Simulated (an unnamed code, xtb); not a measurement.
## Isomers of C3H7NO in order of energy

12 gas-phase structures of C3H7NO, from a drawn sample of its isomers (lower ones may exist). Each was relaxed with GFN2-xTB; where two conformers were screened, the lower at r2SCAN-D4/def2-SVP is listed:

A. `C/N=C\OC`, a singlet
B. `CN(C)C=O`, a singlet
C. `C/N=C/CO`, a singlet
D. `CCC(N)=O`, a singlet
E. `C=NCOC`, a singlet
F. `[H]/N=C\COC`, a singlet
G. `C/N=C/OC`, a singlet
H. `[H]/N=C/CCO`, a singlet
I. `[H]/N=C/OCC`, a singlet
J. `[H]/N=C(/C)OC`, a singlet
K. `[H]/N=C\CCO`, a singlet
L. `CCNC=O`, a singlet

Problem. Make a reasoned guess at their ranking by r2SCAN-D4/def2-SVP single-point energy.

Solution. Calculated order at r2SCAN-D4/def2-SVP: D (0.0), L (8.7), B (13.2), J (26.4), I (27.0), H (33.9), G (34.2), C (38.1), K (39.5), A (45.0), F (47.2), E (50.4) kcal/mol. Less than 1 kcal/mol parts J and I; H and G, so the order within those pairs means little.

Energies above the lowest of each column, in kcal/mol; the last columns are at PBE-D3(BJ)/def2-SVP geometries and were run for some of them only (a dash: not run or not comparable):

```csv
structure,GFN2-xTB,HF/STO-3G,r2SCAN-D4/def2-SVP,PBE-D3(BJ)/def2-SVP,CCSD(T)/def2-SVP + ΔMP2/def2-TZVPP
D,0.6,0.0,0.0,0.0,0.0
L,2.8,5.0,8.7,7.2,9.0
B,0.0,7.0,13.2,11.4,14.3
J,12.8,9.3,26.4,25.6,22.3
I,17.2,11.1,27.0,26.0,22.8
H,29.7,22.6,33.9,32.0,26.5
G,14.1,12.0,34.2,32.6,31.5
C,24.6,22.7,38.1,–,–
K,31.0,25.8,39.5,–,–
A,20.6,23.3,45.0,–,–
F,34.3,22.9,47.2,–,–
E,31.5,24.4,50.4,–,–
```

CCSD(T)/def2-SVP + ΔMP2/def2-TZVPP puts D lowest of those it was run on; GFN2-xTB picks B. Flexible structures stand in one conformer each, not always the lowest. Frequencies (PBE-D3(BJ)/def2-SVP) were run for B, D, G, H, I, J, L alone. The ΔMP2 step shifts differences by up to 3.9 kcal/mol, which makes them less sure. ΔMP2 is the change of the MP2 energy from the smaller to the larger basis.

Over these structures GFN2-xTB departs from r2SCAN-D4/def2-SVP by 5.4 kcal/mol on average once a common shift is removed. The r2SCAN-D4/def2-SVP energy: about 0.7 s on a shared host (unnamed code).

Hardware used for the timed runs behind this: 4 threads of AMD EPYC 7R43 (Zen 3). The machines were shared, and the unnamed code was a development build.
